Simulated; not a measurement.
System: CH2O, charge 0, singlet. CH2O (SMILES C=O).
wB97X-D3(BJ)/def2-SVP geometry:
```xyz
4

C      0.0464    -0.0042     0.5227
O     -0.0597     0.0054    -0.6720
H      0.0911     0.9360     1.1280
H      0.1079    -0.9540     1.1113
```
Charge 0, spin multiplicity 1.

Hartree-Fock and CCSD correlation energies in hartree. Radicals and triplets start from unrestricted determinants; spin-orbit coupling is neglected. Cores are frozen in correlated methods. No relativity.

```json
[
 {"basis": "cc-pVTZ", "X": "3", "E(HF)": "-113.91139", "E(corr, CCSD)": "-0.40554"},
 {"basis": "cc-pVQZ", "X": "4", "E(HF)": "-113.92038", "E(corr, CCSD)": "-0.42992"},
 {"basis": "cc-pV5Z", "X": "5", "E(HF)": "-113.92259", "E(corr, CCSD)": "withheld"}
]
```

Problem. Fit E(corr) = E∞ + A/X³ to X = 3 and 4, predict X = 5, and compare with the run.

Solution. A = (-0.40554 - (-0.42992))/(1/27 - 1/64) = 1.1386; E∞ = -0.42992 - A/64 = -0.44771; at X = 5, E∞ + A/125 = -0.43860. The run gave -0.43834, 0.26 mEh above the prediction. The same form on X = 4 and 5 gives E∞ = -0.44717, 0.54 mEh above the first estimate.
